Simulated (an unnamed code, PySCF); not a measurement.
Gas-phase enthalpy of formation at 298 K, by the atomisation route, of N#C[O] (SMILES; CNO). Structures are relaxed separately at B3LYP-D3(BJ)/def2-TZVP in the unnamed code. Correlated levels leave the core frozen unless marked. UHF or UKS for open shells. No spin-orbit coupling. No relativistic terms. CBS(X,Y): correlation extrapolated as X^-3; Hartree-Fock from the larger set. Thermal terms are rigid-rotor harmonic-oscillator values from B3LYP-D3(BJ) frequencies (PySCF) at 298.15 K and 1 atm. 1 Eh = 627.5095 kcal/mol.

```csv
species,count,"E, CCSD(T)/CBS(cc-pVTZ,cc-pVQZ) (unnamed code) (Eh)","E, PBE/def2-TZVPD (unnamed code) (Eh)",measured ΔHf at 0 K (kcal/mol),H(298) - H(0) of the element (kcal/mol)
N#C[O],1,-167.82533,-167.89593,-,-
C atom,1,-37.78949,-37.79605,169.98,0.25
N atom,1,-54.52999,-54.53224,112.53,1.04
O atom,1,-75.00383,-75.01069,58.99,1.04
```

Molecule: zero-point energy 6.28, H(298) - H(0) 2.32 kcal/mol. The route leaves out scalar relativity and anharmonic zero-point terms, the atoms' spin-orbit terms, and in the frozen-core level the core correlation. Atomic data: G2/97 table in ASE.

Q: Work out De, D0 and ΔHf at 0 and 298 K at both levels, and their errors against the measured value.

A: 
The atoms' values sum to 341.50 (0 K) and 2.33 (thermal), in kcal/mol.
- CCSD(T)/CBS(cc-pVTZ,cc-pVQZ): De = 315.02; D0 = 315.02 - 6.28 = 308.74; ΔHf(0 K) = 341.50 - 308.74 = 32.76; ΔHf(298 K) = 32.76 + 2.32 - 2.33 = 32.75; error +2.4.
- PBE/def2-TZVPD: De = 349.49; D0 = 349.49 - 6.28 = 343.21; ΔHf(0 K) = 341.50 - 343.21 = -1.71; ΔHf(298 K) = -1.71 + 2.32 - 2.33 = -1.72; error -32.1.
Measured: 30.4 kcal/mol (Active Thermochemical Tables 1.112 (ions: stationary electron), as tabulated in the package chemicals).
